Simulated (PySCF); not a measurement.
PySCF input (CCSD(T)/cc-pVDZ):

```python
from pyscf import gto, scf, mp, cc as ccmod

mol = gto.M(
    atom='''
    C    -0.08418987    1.42741835   -0.51191986
    S     0.17718637   -0.00065284    0.57178962
    C    -0.09971911   -1.42697406   -0.51036667
    H    -0.09015291    2.31038628    0.12496582
    H     0.77169739    1.46446615   -1.18355940
    H    -1.01598597    1.32490158   -1.06155473
    H    -0.11528527   -2.30913124    0.12747948
    H    -1.03034786   -1.31492304   -1.06011830
    H     0.75571041   -1.47406314   -1.18196043
    H    -1.00716386    0.00614320    1.21983281
    ''',
    basis='cc-pvdz',
    charge=1,
    spin=0,
    verbose=4,
)

mf = scf.RHF(mol)
mf.conv_tol = 1e-10
mf.max_cycle = 100
mf.kernel()
mp2 = mp.MP2(mf, frozen=7).run()
cc = ccmod.CCSD(mf, frozen=7)
cc.max_cycle = 100
cc.kernel()
et = cc.ccsd_t()
print(f'E(CCSD(T)) = {cc.e_tot + et:.9f}')
```

Output:

```
PySCF version 2.14.0

[INPUT] verbose = 4
[INPUT] num. atoms = 10
[INPUT] num. electrons = 34
[INPUT] charge = 1
[INPUT] spin (= nelec alpha-beta = 2S) = 0
[INPUT] symmetry False subgroup None
[INPUT] Mole.unit = angstrom
[INPUT] Symbol           X                Y                Z      unit          X                Y                Z       unit  Magmom
[INPUT]  1 C     -0.084189870000   1.427418350000  -0.511919860000 AA   -0.159095796763   2.697429746679  -0.967388333126 Bohr   0.0
[INPUT]  2 S      0.177186370000  -0.000652840000   0.571789620000 AA    0.334833712306  -0.001233688803   1.080525782669 Bohr   0.0
[INPUT]  3 C     -0.099719110000  -1.426974060000  -0.510366670000 AA   -0.188441807285  -2.696590160259  -0.964453229406 Bohr   0.0
[INPUT]  4 H     -0.090152910000   2.310386280000   0.124965820000 AA   -0.170364309233   4.365997311153   0.236151174732 Bohr   0.0
[INPUT]  5 H      0.771697390000   1.464466150000  -1.183559400000 AA    1.458296718142   2.767439942196  -2.236603118155 Bohr   0.0
[INPUT]  6 H     -1.015985970000   1.324901580000  -1.061554730000 AA   -1.919935229701   2.503701128204  -2.006047705937 Bohr   0.0
[INPUT]  7 H     -0.115285270000  -2.309131240000   0.127479480000 AA   -0.217857586497  -4.363625629277   0.240901303702 Bohr   0.0
[INPUT]  8 H     -1.030347860000  -1.314923040000  -1.060118300000 AA   -1.947075268432  -2.484844420481  -2.003333246640 Bohr   0.0
[INPUT]  9 H      0.755710410000  -1.474063140000  -1.181960430000 AA    1.428085704383  -2.785575624916  -2.233581502773 Bohr   0.0
[INPUT] 10 H     -1.007163860000   0.006143200000   1.219832810000 AA   -1.903263857960   0.011608965528   2.305149928659 Bohr   0.0

nuclear repulsion = 120.578453658447
number of shells = 36
number of NR pGTOs = 142
number of NR cGTOs = 81
basis = cc-pvdz
ecp = {}

******** <class 'pyscf.scf.hf.RHF'> ********
method = RHF
initial guess = minao
damping factor = 0
level_shift factor = 0
DIIS = <class 'pyscf.scf.diis.CDIIS'>
diis_start_cycle = 1
diis_space = 8
diis_damp = 0
SCF conv_tol = 1e-10
SCF conv_tol_grad = None
SCF max_cycles = 100
direct_scf = True
direct_scf_tol = 1e-13
Set gradient conv threshold to 1e-05
Initial guess from minao.
init E= -477.657504987408
  HOMO = -0.337462119534299  LUMO = 0.0775673513386219  gap/eV = 11.29353
cycle= 1 E= -477.014175632941  delta_E= 0.643  |g|= 0.433  |ddm|=  2.5
  HOMO = -0.722292123402629  LUMO = -0.11358863201472  gap/eV = 16.56367
cycle= 2 E= -477.077948628876  delta_E= -0.0638  |g|= 0.158  |ddm|= 0.535
  HOMO = -0.667759692309192  LUMO = -0.0689354357341987  gap/eV = 16.29484
cycle= 3 E= -477.084631981032  delta_E= -0.00668  |g|= 0.0344  |ddm|= 0.133
  HOMO = -0.669057694674112  LUMO = -0.0643248175422677  gap/eV = 16.45562
cycle= 4 E= -477.0851812314  delta_E= -0.000549  |g|= 0.0067  |ddm|= 0.0472
  HOMO = -0.670703490462313  LUMO = -0.0653284562804939  gap/eV = 16.47309
cycle= 5 E= -477.08520028823  delta_E= -1.91e-05  |g|= 0.00178  |ddm|= 0.00808
  HOMO = -0.670665016854726  LUMO = -0.0651906919253302  gap/eV = 16.47580
cycle= 6 E= -477.085202003178  delta_E= -1.71e-06  |g|= 0.000379  |ddm|= 0.00284
  HOMO = -0.670750521219041  LUMO = -0.0651949526726399  gap/eV = 16.47801
cycle= 7 E= -477.085202091618  delta_E= -8.84e-08  |g|= 9.33e-05  |ddm|= 0.000741
  HOMO = -0.670745886993077  LUMO = -0.0651872702310747  gap/eV = 16.47809
cycle= 8 E= -477.085202097283  delta_E= -5.66e-09  |g|= 1.93e-05  |ddm|= 0.000195
  HOMO = -0.670748515980434  LUMO = -0.0651872346461149  gap/eV = 16.47816
cycle= 9 E= -477.08520209756  delta_E= -2.78e-10  |g|= 4.56e-06  |ddm|= 4.31e-05
  HOMO = -0.670747997676641  LUMO = -0.0651870345147882  gap/eV = 16.47815
cycle= 10 E= -477.085202097581  delta_E= -2.07e-11  |g|= 1.42e-06  |ddm|= 1.12e-05
  HOMO = -0.670748153062426  LUMO = -0.0651870840541933  gap/eV = 16.47816
Extra cycle  E= -477.085202097584  delta_E= -2.61e-12  |g|= 6.39e-07  |ddm|= 2.57e-06
converged SCF energy = -477.085202097584

******** <class 'pyscf.mp.mp2.RMP2'> ********
nocc = 10, nmo = 74
frozen orbitals 7
E(RMP2) = -477.511164780468  E_corr = -0.425962682884717
E(SCS-RMP2) = -477.515681793798  E_corr = -0.430479696214854
E_corr(same-spin) = -0.0930871422078534
E_corr(oppo-spin) = -0.332875540676863

******** <class 'pyscf.cc.ccsd.CCSD'> ********
CC2 = 0
CCSD nocc = 10, nmo = 74
frozen orbitals 7
max_cycle = 100
direct = 0
conv_tol = 1e-07
conv_tol_normt = 1e-05
diis_space = 6
diis_start_cycle = 0
diis_start_energy_diff = 1e+09
Init t2, MP2 energy = -477.511164782614  E_corr(MP2) -0.425962685030604
Init E_corr(CCSD) = -0.425962685030841
cycle = 1  E_corr(CCSD) = -0.462041720447817  dE = -0.0360790354  norm(t1,t2) = 0.0495673
cycle = 2  E_corr(CCSD) = -0.472877326072154  dE = -0.0108356056  norm(t1,t2) = 0.0157252
cycle = 3  E_corr(CCSD) = -0.476807339324585  dE = -0.00393001325  norm(t1,t2) = 0.00628967
cycle = 4  E_corr(CCSD) = -0.477250313841518  dE = -0.000442974517  norm(t1,t2) = 0.00142669
cycle = 5  E_corr(CCSD) = -0.477165785238023  dE = 8.45286035e-05  norm(t1,t2) = 0.000578639
cycle = 6  E_corr(CCSD) = -0.477157216901749  dE = 8.56833627e-06  norm(t1,t2) = 0.00015633
cycle = 7  E_corr(CCSD) = -0.477163483949364  dE = -6.26704762e-06  norm(t1,t2) = 5.64068e-05
cycle = 8  E_corr(CCSD) = -0.47716315859908  dE = 3.25350284e-07  norm(t1,t2) = 1.4478e-05
cycle = 9  E_corr(CCSD) = -0.47716244562392  dE = 7.12975161e-07  norm(t1,t2) = 4.84348e-06
cycle = 10  E_corr(CCSD) = -0.47716232025486  dE = 1.2536906e-07  norm(t1,t2) = 1.40977e-06
cycle = 11  E_corr(CCSD) = -0.477162238030771  dE = 8.22240889e-08  norm(t1,t2) = 4.59906e-07
CCSD converged
E(CCSD) = -477.5623643356143  E_corr = -0.4771622380307707
CCSD(T) correction = -0.0133499110374575
E(CCSD(T)) = -477.575714247
```
